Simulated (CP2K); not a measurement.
**HNO3 (peroxynitrous acid) at AM1**

What is the vertical ionisation energy of HNO3 (peroxynitrous acid) at AM1? 

Program for the calculation: CP2K 2026.2.

5 further runs of the same task are left out: 5 that didn't finish.

## (1) Starting point

HNO3 has 5 atoms, charge 0, and is taken as a singlet. As SMILES, `O=NOO`. The shape is that of a PBE0-D4/def2-TZVP optimisation. This is one conformer, not always the lowest.

Bond lengths: O1–N2 1.180 Å, N2–O3 1.353 Å, O3–O4 1.401 Å, O4–H5 0.984 Å. Angles: O1–N2–O3 114.6°, N2–O3–O4 114.1°, O3–O4–H5 101.0°.

## (2) The energy at AM1

molecule.xyz reads:

```xyz
5

O      0.136350    -0.835310     0.979060
N     -0.871770    -0.628300     0.400790
O     -0.775090     0.288530    -0.589000
O      0.508600     0.826880    -0.747550
H      1.001920     0.348200    -0.043280
```

calc.inp reads:

```
&global
  project_name calc
  run_type ENERGY
  print_level MEDIUM
&end
&force_eval
  method QS
  &dft
    charge 0
    multiplicity 1
    &qs
      method AM1
      eps_default 1.0E-10
      &se
        &coulomb
          cutoff [angstrom] 50
          rc_range [angstrom] 0
        &end
        &exchange
          cutoff [angstrom] 50
          rc_range [angstrom] 0
        &end
      &end
    &end
    &poisson
      periodic NONE
      poisson_solver ANALYTIC
    &end
    &scf
      scf_guess ATOMIC
      eps_scf 1.0E-06
      max_scf 150
      added_mos 4
      &diagonalization
        algorithm STANDARD
      &end
      &mixing
        method DIRECT_P_MIXING
        alpha 0.4
      &end
    &end
    &print
      &moments
        periodic F
        reference COM
        max_moment 1
      &end
      &mo ON
        energies T
        occupation_numbers T
        ndigits 6
        &each
          qs_scf 0
        &end
        add_last NUMERIC
      &end
      &hirshfeld OFF
      &end
    &end
  &end
  &subsys
    &cell
      abc [angstrom] 11.9 11.7 11.7
      periodic NONE
    &end
    &topology
      coord_file_name molecule.xyz
      coord_file_format XYZ
      &center_coordinates
      &end
    &end
  &end
&end
```

On the command line:

```bash
$ OMP_NUM_THREADS=1 cp2k.psmp -i calc.inp -o calc.out
```

What it wrote:

```text
CP2K| version string:                                       CP2K version 2026.2
[...]
 GLOBAL| Method name                                                        CP2K
[...]
 GLOBAL| Run type                                                         ENERGY
[...]
                             - Atoms:                                          5
[...]
                             - Spherical basis functions:                     17
[...]
 Number of electrons:                                                         24
[...]
     1 P_Mix/Diag. 0.40E+00    0.0     0.76982167       -38.0717087032 -3.81E+01
[...]
    17 DIIS/Diag.  0.27E-06    0.0     0.00000075       -43.2469469526 -8.26E-12
  *** SCF run converged in    17 steps ***
  Core-core repulsion energy [eV]:                           1653.07885261410888
  Core Hamiltonian energy [eV]:                             -1941.32965318119773
  Two-electron integral energy [eV]:                        -1777.11694716656780
  Electronic energy [eV]:                                   -2829.88812676448151
  Total energy [eV]:                                        -1176.80927415037263
  Atomic reference energy [eV]:                              1177.01039721018310
  Heat of formation [kcal/mol]:                                 4.63800830832401
[...]
 SE_DIPOLE| Moment [Debye]         -0.44095878       0.51158200      -0.72305035
 SE_DIPOLE| Derivative [a.u.]       0.00000000       0.00000000       0.00000000
 ENERGY| Total FORCE_EVAL ( QS ) energy [hartree]            -43.246946952564961
[...]
```

Wall time 0.22 s (1 thread of Arm Neoverse V2, shared host).

## (3) The doublet cation

molecule.xyz is that of step 2.

run.inp reads:

```
&GLOBAL
   PROJECT run
   RUN_TYPE ENERGY
   PRINT_LEVEL MEDIUM
&END

&FORCE_EVAL
   METHOD QUICKSTEP
   &DFT
      CHARGE 1
      MULTIPLICITY 2
      UKS T
      &QS
         METHOD AM1
         EPS_DEFAULT 1.0E-10
         &SE
            &COULOMB
               CUTOFF [angstrom] 50
               RC_RANGE [angstrom] 0
            &END
            &EXCHANGE
               CUTOFF [angstrom] 50
               RC_RANGE [angstrom] 0
            &END
         &END
      &END
      &POISSON
         PERIODIC NONE
         POISSON_SOLVER ANALYTIC
      &END
      &SCF
         SCF_GUESS ATOMIC
         EPS_SCF 1.0E-06
         MAX_SCF 150
         ADDED_MOS 4
         &DIAGONALIZATION
            ALGORITHM STANDARD
         &END
         &MIXING
            METHOD DIRECT_P_MIXING
            ALPHA 0.4
         &END
      &END
      &PRINT
         &MOMENTS
            PERIODIC F
            REFERENCE COM
            MAX_MOMENT 1
         &END
         &MO ON
            ENERGIES T
            OCCUPATION_NUMBERS T
            NDIGITS 6
            &EACH
               QS_SCF 0
            &END
            ADD_LAST NUMERIC
         &END
         &HIRSHFELD OFF
         &END
      &END
   &END
   &SUBSYS
      &CELL
         ABC [angstrom] 11.9 11.7 11.7
         PERIODIC NONE
      &END
      &TOPOLOGY
         COORD_FILE_NAME molecule.xyz
         COORD_FILE_FORMAT XYZ
         &CENTER_COORDINATES
         &END
      &END
   &END
&END
```

On the command line:

```bash
$ OMP_NUM_THREADS=1 cp2k.psmp run.inp > run.out
```

What it wrote:

```text
CP2K| version string:                                       CP2K version 2026.2
[...]
 GLOBAL| Method name                                                        CP2K
[...]
 GLOBAL| Run type                                                         ENERGY
[...]
                             - Atoms:                                          5
[...]
                             - Spherical basis functions:                     17
[...]
 Number of electrons:                                                         12
[...]
     1 P_Mix/Diag. 0.40E+00    0.0     0.38118546       -37.3912212442 -3.74E+01
[...]
    26 DIIS/Diag.  0.37E-06    0.0     0.00000073       -42.8064777735  4.28E-12
  *** SCF run converged in    26 steps ***
  Core-core repulsion energy [eV]:                           1653.07885261410888
  Core Hamiltonian energy [eV]:                             -1871.86616426895125
  Two-electron integral energy [eV]:                        -1892.07237317608406
  Electronic energy [eV]:                                   -2817.90235085699351
  Total energy [eV]:                                        -1164.82349824288440
  Atomic reference energy [eV]:                              1177.01039721018310
  Heat of formation [kcal/mol]:                               281.03658882438577
[...]
 SE_DIPOLE| Moment [Debye]         -1.83570484      -0.90045038       0.37212517
 SE_DIPOLE| Derivative [a.u.]       0.00000000       0.00000000       0.00000000
 ENERGY| Total FORCE_EVAL ( QS ) energy [hartree]            -42.806477773537878
[...]
```

It took 0.24 s on 1 thread of Arm Neoverse V2, shared host.

## (4) Summary of results

At AM1:

```
                                          quantity           value
                        singlet HNO3: total energy    -43.24695 Eh
                       singlet HNO3: dipole moment          0.99 D
                         singlet HNO3: HOMO energy       -12.54 eV
                         singlet HNO3: LUMO energy        -1.02 eV
                       singlet HNO3: HOMO–LUMO gap        11.52 eV
                   singlet HNO3: heat of formation    4.6 kcal/mol
                      doublet cation: total energy    -42.80648 Eh
doublet cation: HOMO energy (highest over α and β)       -20.38 eV
 doublet cation: LUMO energy (lowest over α and β)       -11.37 eV
                 doublet cation: heat of formation  281.0 kcal/mol
vertical ionisation energy (to the doublet cation)       11.986 eV
```

**Reading.** Removing an electron at fixed nuclei costs 11.99 eV (276 kcal/mol).
